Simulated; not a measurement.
Job for the program: U-CCSD(T)/cc-pVDZ on BH, a point of a bond scan (R = 1.110 Å).

Input:
```yaml
crystal:
  periodic: [false, false, false]
  atoms:
    - {symbol: B, position_ang: [-0.00000000, -0.00000000, -0.20550988]}
    - {symbol: H, position_ang: [0.00000000, 0.00000000, 0.90424347]}
basis:
  gaussian:
    orbitals: cc-pVDZ
correlation: {method: ccsd_t, electrons: outside_noble_gas}
scf: {omitted_lower_state_checks: [cluster_reference]}
magnetization: {spin_polarized: true, initial_magnetization: 0}
```

The log:

```
WARN dft: RAYON_NUM_THREADS=1 ignored (pool sized by the plan → 1); use --threads N
Functional definition: HF
these checks for a lower state are left out or cut short: cluster_reference
integrals: 0.00 GiB planned
177 factors; integrals over basis functions are off by at most 5.7e-4 eV
mean field: 0.04 GiB planned
mean field evaluation 1: about -683.1709 eV, gradient 5.3e0 eV
mean field evaluation 2: about -683.1707 eV, gradient 5.3e0 eV
mean field evaluation 4: about -683.4850 eV, gradient 2.5e-1 eV
mean field evaluation 8: about -683.4862 eV, gradient 3.5e-5 eV
mean field evaluation 16: about -683.6786 eV, gradient 3.3e-1 eV
mean field evaluation 32: about -683.6859 eV, gradient 8.1e-3 eV
mean field -683.68574108 eV, -25.1249875657 hartree, gradient 1.7e-6 eV, S^2 0.499094; 3 other end points of the search recorded, 0 dependent functions left out
1 core orbitals not correlated
reference -683.68574108 eV, -25.1249875657 hartree; 2, 2 occupied and 16, 16 virtual orbitals, 177 factors
second order -1.30977954 eV of doubles, -0.00000000 eV of singles
coupled cluster: 0.04 GiB planned
cycle   1  -1.66454835 eV  change   -3.5e-1 eV  update   5.6e-2
cycle   2  -1.85994420 eV  change   -2.0e-1 eV  update   3.8e-2
cycle   3  -1.94759479 eV  change   -8.8e-2 eV  update   2.9e-2
cycle   4  -2.03380155 eV  change   -8.6e-2 eV  update   2.2e-2
cycle   5  -2.10601989 eV  change   -7.2e-2 eV  update   1.5e-2
cycle   6  -2.15548680 eV  change   -4.9e-2 eV  update   6.3e-3
cycle   7  -2.13486391 eV  change    2.1e-2 eV  update   4.0e-3
cycle   8  -2.14617214 eV  change   -1.1e-2 eV  update   1.6e-3
cycle   9  -2.14855227 eV  change   -2.4e-3 eV  update   5.9e-4
cycle  10  -2.14843201 eV  change    1.2e-4 eV  update   1.8e-4
cycle  11  -2.14838554 eV  change    4.6e-5 eV  update   5.5e-5
cycle  12  -2.14840194 eV  change   -1.6e-5 eV  update   2.1e-5
cycle  13  -2.14837158 eV  change    3.0e-5 eV  update   8.7e-6
cycle  14  -2.14837225 eV  change   -6.6e-7 eV  update   2.2e-6
coupled cluster: 0.04 GiB planned
perturbative correction -0.03553078 eV, -0.0013057322 hartree
Total energy: -685.86964411 eV, -25.2052445218 hartree
Checks for a lower state left out: cluster_reference
```

The run converged. Its determinant has ⟨S²⟩ = 0.50, a mixture of spin states.

Cost: roughly 0.5 core-seconds.
